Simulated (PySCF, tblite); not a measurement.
# SiH2O: diradical character

Aim: compute the diradical character of SiH2O (`O[SiH]`).

Computed with tblite 0.8.0 and PySCF 2.14.0 and routines of our own; the level stands in each step. Atoms count from 0.

### 1 The starting structure

4 atoms, charge 0, high-spin multiplicity 3; geometry from: distance geometry.

### 2 Relaxing the molecule with GFN2-xTB, multiplicity 3

The job: settings as JSON, then the geometry in Å.

```
{"job": {"kind": "relax", "method": "GFN2-xTB"}, "charge": 0, "multiplicity": 3}
Si     0.658900     0.654100    -0.218300
O     -0.917800     0.295700     0.325400
H      1.528400    -0.487900     0.109500
H     -1.269400    -0.461900    -0.216700
```

The run is started by

```sh
$ OMP_NUM_THREADS=1 python exch_run.py task.json out
```

This one command runs all jobs of the session in turn.

Standard output:

```text
step      E/eV     max force
  0    -182.51505    1.912
  1    -182.58800    1.040
  2    -182.61760    0.483
  3    -182.62314    0.391
  4    -182.63460    0.406
  5    -182.63947    0.388
  6    -182.64748    0.208
  7    -182.64919    0.179
  8    -182.65131    0.198
  9    -182.65431    0.258
 10    -182.65851    0.281
 11    -182.66169    0.180
 12    -182.66294    0.088
 13    -182.66328    0.091
 14    -182.66384    0.109
 15    -182.66481    0.147
 16    -182.66585    0.128
 17    -182.66655    0.078
 18    -182.66678    0.023
 19    -182.66680    0.008
```

The steps of the relaxation:

| step | energy from step 0 (eV) | largest force (eV/Å) |
| --- | --- | --- |
| 0 | 0.0000 | 1.9124 |
| 1 | -0.0729 | 1.0404 |
| 2 | -0.1026 | 0.4829 |
| 3 | -0.1081 | 0.3915 |
| 4 | -0.1196 | 0.4060 |
| 5 | -0.1244 | 0.3882 |
| 6 | -0.1324 | 0.2084 |
| 7 | -0.1341 | 0.1788 |
| 8 | -0.1363 | 0.1980 |
| 9 | -0.1393 | 0.2579 |
| 10 | -0.1435 | 0.2814 |
| 11 | -0.1466 | 0.1799 |
| 12 | -0.1479 | 0.0879 |
| 13 | -0.1482 | 0.0909 |
| 14 | -0.1488 | 0.1088 |
| 15 | -0.1498 | 0.1474 |
| 16 | -0.1508 | 0.1284 |
| 17 | -0.1515 | 0.0778 |
| 18 | -0.1517 | 0.0227 |
| 19 | -0.1517 | 0.0081 |

Close pairs (by a distance rule), those that changed most:

| bond | before (Å) | after (Å) | change (Å) |
| --- | --- | --- | --- |
| Si0–O1 | 1.706 | 1.643 | -0.063 |
| O1–H3 | 0.996 | 0.959 | -0.037 |
| Si0–H2 | 1.472 | 1.449 | -0.023 |

The next job starts from the end point, and lists it.

### 3 Relaxing the molecule at PBE0-D3(BJ)/def2-SVP, multiplicity 3

The job: settings as JSON, then the geometry in Å.

```
{"job": {"kind": "geom", "xc": "PBE0", "basis": "def2-SVP", "d3": "d3bj", "grid": 1, "mult": 3}, "charge": 0, "multiplicity": 3}
Si     0.661406     0.561736    -0.221349
O     -0.865683     0.213818     0.274177
H      1.671704    -0.413313     0.137847
H     -1.446859    -0.352695    -0.236483
```

Standard output:

```text
step   0  E = -365.48388324  max force = 0.015685
step   1  E = -365.48585417  max force = 0.005921
step   2  E = -365.48610555  max force = 0.002611
step   3  E = -365.48617801  max force = 0.000656
step   4  E = -365.48618110  max force = 0.000133
optimisation converged
```

It took 3.2 s on 1 thread of Arm Neoverse V2, shared host; peak memory 0.23 GiB.

Relaxation path:

| step | energy from step 0 (eV) | largest force component (eV/Å) |
| --- | --- | --- |
| 0 | 0.0000 | 0.8066 |
| 1 | -0.0536 | 0.3045 |
| 2 | -0.0605 | 0.1343 |
| 3 | -0.0624 | 0.0337 |
| 4 | -0.0625 | 0.0068 |

Distances of close pairs at the start and the end, largest changes first:

| bond | before (Å) | after (Å) | change (Å) |
| --- | --- | --- | --- |
| Si0–H2 | 1.449 | 1.506 | +0.056 |
| Si0–O1 | 1.643 | 1.675 | +0.032 |
| O1–H3 | 0.959 | 0.964 | +0.005 |

The end geometry stands in the next job.

| at the end point | value |
| --- | --- |
| point group (found at 0.08 Å tolerance) | C1 |
| dipole moment (D) | n/a |
| ⟨S²⟩ | 2.002 |

### 4 Relaxing the molecule at PBE0-D3(BJ)/def2-SVP, multiplicity 1 (broken symmetry allowed)

The job: settings as JSON, then the geometry in Å.

```
{"job": {"kind": "geom", "xc": "PBE0", "basis": "def2-SVP", "d3": "d3bj", "grid": 1, "mult": 1, "from_first": true, "bs": true}, "charge": 0, "multiplicity": 1}
Si     0.636423     0.523727    -0.260067
O     -0.897434     0.190109     0.324935
H      1.746234    -0.399957     0.166313
H     -1.464654    -0.304333    -0.276989
```

Standard output:

```text
step   0  E = -365.51307566  max force = 0.034336
step   1  E = -365.52297949  max force = 0.010839
step   2  E = -365.52650851  max force = 0.008300
step   3  E = -365.52986857  max force = 0.027749
step   4  E = -365.53314919  max force = 0.015396
step   5  E = -365.53710239  max force = 0.010481
step   6  E = -365.53500825  max force = 0.014126
step   7  E = -365.54175603  max force = 0.003731
step   8  E = -365.54198862  max force = 0.002290
step   9  E = -365.54201688  max force = 0.001049
step  10  E = -365.54202425  max force = 0.000118
optimisation converged
```

It took 6.8 s on 1 thread of Arm Neoverse V2, shared host; peak memory 0.23 GiB.

Relaxation path: (the energy doesn't fall at every step)

| step | energy from step 0 (eV) | largest force component (eV/Å) |
| --- | --- | --- |
| 0 | 0.0000 | 1.7656 |
| 1 | -0.2695 | 0.5574 |
| 2 | -0.3655 | 0.4268 |
| 3 | -0.4570 | 1.4269 |
| 4 | -0.5462 | 0.7917 |
| 5 | -0.6538 | 0.5390 |
| 6 | -0.5968 | 0.7264 |
| 7 | -0.7804 | 0.1919 |
| 8 | -0.7868 | 0.1178 |
| 9 | -0.7875 | 0.0539 |
| 10 | -0.7877 | 0.0061 |

Distances of close pairs at the start and the end, largest changes first:

| bond | before (Å) | after (Å) | change (Å) |
| --- | --- | --- | --- |
| Si0–H2 | 1.506 | 1.537 | +0.031 |
| Si0–O1 | 1.675 | 1.674 | -0.001 |
| O1–H3 | 0.964 | 0.964 | +0.001 |

Final coordinates:

```xyz
4
charge 0, multiplicity 1
Si    0.6247    0.5194   -0.4375
O    -0.7103   -0.2737    0.1881
H     1.6516   -0.2954    0.3644
H    -1.5454    0.0592   -0.1609
```

| at the end point | value |
| --- | --- |
| point group (found at 0.08 Å tolerance) | Cs |
| dipole moment (D) | n/a |
| ⟨S²⟩ | 0.000 |

### 5 Diradical character: CASSCF and SC-NEVPT2/def2-TZVP (2,2), geometry of multiplicity 3

The job: settings as JSON, then the geometry in Å.

```
{"job": {"kind": "cas", "basis": "def2-TZVP", "active": "magnetic"}, "charge": 0, "high_spin_multiplicity": 3}
Si     0.636423     0.523727    -0.260067
O     -0.897434     0.190109     0.324935
H      1.746234    -0.399957     0.166313
H     -1.464654    -0.304333    -0.276989
```

Method: CASSCF and SC-NEVPT2/def2-TZVP spin states, gas phase.

Standard output:

```text
start orbitals: natural orbitals of the high-spin HF determinant (converged)
active space: 2 electrons in 2 orbitals, 11 closed; orbitals optimised for multiplicities 3 1
macro   0  E = -364.9631715905  dE =  0.000e+00  |g| = 1.349e-01
macro   1  E = -364.9662627064  dE = -3.091e-03  |g| = 3.708e-02
macro   2  E = -364.9668379775  dE = -5.753e-04  |g| = 1.685e-02
macro   3  E = -364.9669060937  dE = -6.812e-05  |g| = 8.495e-03
macro   4  E = -364.9669213079  dE = -1.521e-05  |g| = 5.140e-03
macro   5  E = -364.9669232929  dE = -1.985e-06  |g| = 1.402e-03
macro   6  E = -364.9669234736  dE = -1.807e-07  |g| = 2.801e-04
macro   7  E = -364.9669234905  dE = -1.683e-08  |g| = 8.805e-05
CASSCF converged, mean energy = -364.9669234905
2S+1 = 3  root 0  E(CAS) = -364.95103778  E(NEVPT2) = -365.26919800  occupations 1.000 1.000
2S+1 = 1  root 0  E(CAS) = -364.98280920  E(NEVPT2) = -365.30766153  occupations 1.854 0.146
2S+1 = 1  root 1  E(CAS) = -364.81358145  E(NEVPT2) = -365.20897061  occupations 1.016 0.984
2S+1 = 1  root 2  E(CAS) = -364.71875856  E(NEVPT2) = -365.10468171  occupations 1.854 0.146
D(spin-spin) = -0.2380 cm-1, E/D = 0.161
D(spin-orbit) = -0.0724 cm-1, D(total) = -0.2019 cm-1, E/D = 0.074
```

It took 1.1 s on 1 thread of Arm Neoverse V2, shared host; peak memory 0.24 GiB.

From this job:

| quantity | value |
| --- | --- |
| low less high spin (NEVPT2) | -24.1 kcal/mol |
| diradical index y0 | 0.15 |
| zero-field D | -0.202 cm⁻¹ |

Mulliken spin populations of the high-spin state:

| atom | value (e) |
| --- | --- |
| Si0 | 1.91 |
| O1 | 0.03 |
| H2 | 0.06 |
| H3 | 0.00 |

The fields below are evaluated on a grid from the run's orbitals.

The spin density lies nearest to Si0 82 %; H2 11 %.

### 6 Diradical character: HF/def2-TZVP, geometry of multiplicity 3

The job: settings as JSON, then the geometry in Å.

```
{"job": {"kind": "bs", "xc": "HF", "basis": "def2-TZVP", "rks": true, "grid": 1}, "charge": 0, "high_spin_multiplicity": 3}
Si     0.636423     0.523727    -0.260067
O     -0.897434     0.190109     0.324935
H      1.746234    -0.399957     0.166313
H     -1.464654    -0.304333    -0.276989
```

Level: HF/def2-TZVP high-spin, broken-symmetry and restricted single points, gas phase.

Standard output:

```text
high-spin state, multiplicity 3
final grid: 33880 points
cycle   1  E = -364.8813109907  dE = -7.206e-02  |g| = 3.544e-01  |ddm| = 1.238e+00
cycle   2  E = -364.9316429463  dE = -5.033e-02  |g| = 2.299e-01  |ddm| = 3.958e-01
cycle   3  E = -364.9523025601  dE = -2.066e-02  |g| = 4.659e-02  |ddm| = 1.342e-01
cycle   4  E = -364.9555296025  dE = -3.227e-03  |g| = 1.697e-02  |ddm| = 1.019e-01
cycle   5  E = -364.9562932415  dE = -7.636e-04  |g| = 8.160e-03  |ddm| = 5.112e-02
cycle   6  E = -364.9565052606  dE = -2.120e-04  |g| = 3.956e-03  |ddm| = 2.607e-02
cycle   7  E = -364.9565570268  dE = -5.177e-05  |g| = 1.494e-03  |ddm| = 1.446e-02
cycle   8  E = -364.9565635881  dE = -6.561e-06  |g| = 5.167e-04  |ddm| = 5.315e-03
cycle   9  E = -364.9565644024  dE = -8.143e-07  |g| = 1.795e-04  |ddm| = 1.923e-03
cycle  10  E = -364.9565645051  dE = -1.027e-07  |g| = 6.075e-05  |ddm| = 7.477e-04
cycle  11  E = -364.9565645155  dE = -1.042e-08  |g| = 2.167e-05  |ddm| = 2.354e-04
cycle  12  E = -364.9565645166  dE = -1.060e-09  |g| = 9.130e-06  |ddm| = 5.511e-05
converged SCF energy = -364.9565645166

broken-symmetry state, M_S = 0, start: spins of the second site flipped
final grid: 16536 points
cycle   1  E = -364.9607425168  dE = -2.712e-02  |g| = 5.241e-02  |ddm| = 2.433e-01
cycle   2  E = -364.9689109753  dE = -8.168e-03  |g| = 3.023e-02  |ddm| = 1.229e-01
cycle   3  E = -364.9736429908  dE = -4.732e-03  |g| = 1.361e-02  |ddm| = 1.378e-01
cycle   4  E = -364.9746195407  dE = -9.765e-04  |g| = 7.002e-03  |ddm| = 6.412e-02
cycle   5  E = -364.9748610659  dE = -2.415e-04  |g| = 3.051e-03  |ddm| = 3.869e-02
cycle   6  E = -364.9748924550  dE = -3.139e-05  |g| = 9.486e-04  |ddm| = 1.500e-02
cycle   7  E = -364.9748959144  dE = -3.459e-06  |g| = 3.208e-04  |ddm| = 5.348e-03
cycle   8  E = -364.9748962305  dE = -3.161e-07  |g| = 1.064e-04  |ddm| = 1.655e-03
cycle   9  E = -364.9748962581  dE = -2.754e-08  |g| = 4.030e-05  |ddm| = 3.025e-04
cycle  10  E = -364.9748962631  dE = -5.004e-09  |g| = 1.887e-05  |ddm| = 1.101e-04
converged SCF energy = -364.9748962631

<S^2> high spin = 2.0061, broken symmetry = 0.5630
E(HS) - E(BS) = 4023.35 cm-1
J_noodleman = -4023.35 cm-1
J_unprojected = -2011.68 cm-1
J_yamaguchi = -2788.01 cm-1

restricted closed-shell singlet
final grid: 16536 points
cycle   1  E = -364.9652726153  dE = -8.351e-03  |g| = 3.358e-02  |ddm| = 3.729e-01
cycle   2  E = -364.9658156022  dE = -5.430e-04  |g| = 1.238e-02  |ddm| = 7.864e-02
cycle   3  E = -364.9659045592  dE = -8.896e-05  |g| = 7.048e-03  |ddm| = 2.444e-02
cycle   4  E = -364.9659266140  dE = -2.205e-05  |g| = 1.815e-03  |ddm| = 1.084e-02
cycle   5  E = -364.9659294655  dE = -2.852e-06  |g| = 6.274e-04  |ddm| = 3.882e-03
cycle   6  E = -364.9659299767  dE = -5.111e-07  |g| = 1.871e-04  |ddm| = 2.260e-03
cycle   7  E = -364.9659300434  dE = -6.677e-08  |g| = 8.191e-05  |ddm| = 6.606e-04
cycle   8  E = -364.9659300599  dE = -1.643e-08  |g| = 3.945e-05  |ddm| = 3.295e-04
cycle   9  E = -364.9659300645  dE = -4.650e-09  |g| = 1.139e-05  |ddm| = 2.323e-04
converged SCF energy = -364.9659300645
```

Wall time 0.5 s (1 thread of Arm Neoverse V2, shared host); peak memory 0.24 GiB.

Key values:

| quantity | value |
| --- | --- |
| J (Yamaguchi) | -2788 cm⁻¹ |
| low less high spin, projected | -16.0 kcal/mol |
| closed shell less high spin (no spin gap: the broken-symmetry state lies far lower) | -5.9 kcal/mol |

### 7 Diradical character: TPSS/def2-TZVP, geometry of multiplicity 3

The job: settings as JSON, then the geometry in Å.

```
{"job": {"kind": "bs", "xc": "TPSS", "basis": "def2-TZVP", "rks": true, "grid": 2}, "charge": 0, "high_spin_multiplicity": 3}
Si     0.636423     0.523727    -0.260067
O     -0.897434     0.190109     0.324935
H      1.746234    -0.399957     0.166313
H     -1.464654    -0.304333    -0.276989
```

Level: TPSS/def2-TZVP high-spin, broken-symmetry and restricted single points, gas phase.

Standard output:

```text
high-spin state, multiplicity 3
final grid: 33880 points
cycle   1  E = -365.9159623959  dE = -1.544e-02  |g| = 8.840e-02  |ddm| = 2.629e-01
cycle   2  E = -365.9034256698  dE =  1.254e-02  |g| = 2.071e-01  |ddm| = 2.098e-01
cycle   3  E = -365.9204548053  dE = -1.703e-02  |g| = 1.981e-02  |ddm| = 1.038e-01
cycle   4  E = -365.9207412748  dE = -2.865e-04  |g| = 6.413e-03  |ddm| = 3.480e-02
cycle   5  E = -365.9207608542  dE = -1.958e-05  |g| = 7.447e-04  |ddm| = 6.807e-03
cycle   6  E = -365.9207612573  dE = -4.031e-07  |g| = 2.257e-04  |ddm| = 1.074e-03
cycle   7  E = -365.9207613054  dE = -4.805e-08  |g| = 7.022e-05  |ddm| = 4.045e-04
cycle   8  E = -365.9207613107  dE = -5.323e-09  |g| = 2.526e-05  |ddm| = 1.270e-04
converged SCF energy = -365.9207613107

broken-symmetry state, M_S = 0, start: spins of the second site flipped
final grid: 33880 points
cycle   1  E = -365.9444167619  dE = -3.792e-02  |g| = 6.725e-02  |ddm| = 6.931e-01
cycle   2  E = -365.9458726651  dE = -1.456e-03  |g| = 6.112e-02  |ddm| = 1.357e-01
cycle   3  E = -365.9469940938  dE = -1.121e-03  |g| = 3.763e-02  |ddm| = 6.177e-02
cycle   4  E = -365.9475804992  dE = -5.864e-04  |g| = 6.429e-03  |ddm| = 2.896e-02
cycle   5  E = -365.9476529085  dE = -7.241e-05  |g| = 2.651e-03  |ddm| = 1.981e-02
cycle   6  E = -365.9476938910  dE = -4.098e-05  |g| = 1.235e-03  |ddm| = 2.272e-02
cycle   7  E = -365.9477057741  dE = -1.188e-05  |g| = 4.413e-04  |ddm| = 1.553e-02
cycle   8  E = -365.9477073459  dE = -1.572e-06  |g| = 1.304e-04  |ddm| = 6.470e-03
cycle   9  E = -365.9477074675  dE = -1.216e-07  |g| = 3.938e-05  |ddm| = 1.952e-03
cycle  10  E = -365.9477074717  dE = -4.148e-09  |g| = 1.273e-05  |ddm| = 3.874e-04
converged SCF energy = -365.9477074717

<S^2> high spin = 2.0032, broken symmetry = 0.2385
E(HS) - E(BS) = 5914.00 cm-1
J_noodleman = -5914.00 cm-1
J_unprojected = -2957.00 cm-1
J_yamaguchi = -3351.28 cm-1

restricted closed-shell singlet
final grid: 33880 points
cycle   1  E = -365.9435299187  dE = -3.697e-03  |g| = 1.262e-01  |ddm| = 4.813e-01
cycle   2  E = -365.9361833524  dE =  7.347e-03  |g| = 2.424e-01  |ddm| = 2.688e-01
cycle   3  E = -365.9466752526  dE = -1.049e-02  |g| = 2.752e-02  |ddm| = 1.466e-01
cycle   4  E = -365.9468797852  dE = -2.045e-04  |g| = 3.088e-03  |ddm| = 3.570e-02
cycle   5  E = -365.9468812797  dE = -1.494e-06  |g| = 1.887e-03  |ddm| = 8.418e-03
cycle   6  E = -365.9468831137  dE = -1.834e-06  |g| = 2.261e-04  |ddm| = 4.312e-03
cycle   7  E = -365.9468831362  dE = -2.241e-08  |g| = 6.931e-05  |ddm| = 5.451e-04
cycle   8  E = -365.9468831375  dE = -1.357e-09  |g| = 1.353e-05  |ddm| = 1.096e-04
converged SCF energy = -365.9468831375
```

Run time: 8.6 s. Hardware: 1 thread of Arm Neoverse V2, shared host; peak memory 0.29 GiB.

J and the spin gap of this run are not to be taken as properties: the broken-symmetry state has ⟨S²⟩ 0.24 where antiparallel sites give about 1.0, so the electrons meant to stay apart are largely paired.

In short:

| quantity | value |
| --- | --- |
| closed shell less high spin | -16.4 kcal/mol |

(Continued in part 2 of 3.)
